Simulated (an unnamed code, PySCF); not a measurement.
Species: CF₂, net charge 0, singlet state. SMILES: [C](F)F
Geometry: optimised at B3LYP-D3(BJ)/def2-TZVP (unnamed code).

Wanted: enthalpy of formation at 298 K, in kcal/mol. Terms: no spin-orbit coupling; no dispersion term unless named; UHF or UKS for open shells; six Cartesian d functions in 6-31G* and its kin unless marked 5d; valence correlation only; non-relativistic. Ab initio and DFT rows: single points at B3LYP-D3(BJ) geometries (unnamed code), with unscaled harmonic terms from B3LYP/6-31G* at its own minima, enthalpies of formation by atomisation with measured atoms.

| species | coefficient | E at MP2/6-31G* (unnamed code), Eh | E at M06-2X/def2-TZVPD (PySCF), Eh | H(298 K) - E, kcal/mol |
|---|---|---|---|---|
| F[C]F | +1 | -237.11134 | -237.72414 | 6.84 |
| C atom | -1 | -37.73297 | -37.84258 | - |
| F atom | -2 | -99.48727 | -99.73422 | - |

The atoms take no thermal term, since their enthalpies of formation at 0 K are used: the result is the sum of coefficient times E, plus the molecule's thermal term, plus number times (enthalpy of formation minus H(298) - H(0)) over the atoms. Measured values of the atoms (G2/97 table in ASE), kcal/mol:

| atom | number | enthalpy of formation of the gas at 0 K | H(298) - H(0) of the element's standard state |
|---|---|---|---|
| C | 1 | 169.98 | 0.25 |
| F | 2 | 18.47 | 1.05 |

 1 Eh = 627.5095 kcal/mol.

Task: Compute it at each level from the table.

Result: 
- MP2/6-31G*: the sum of coefficient times E is -0.40383 Eh, or -253.41 kcal/mol; the thermal terms add 6.84; the atoms' measured terms add 204.57. Result: -42.0 kcal/mol.
- M06-2X/def2-TZVPD: the sum of coefficient times E is -0.41312 Eh, or -259.24 kcal/mol; the thermal terms add 6.84; the atoms' measured terms add 204.57. Result: -47.8 kcal/mol.
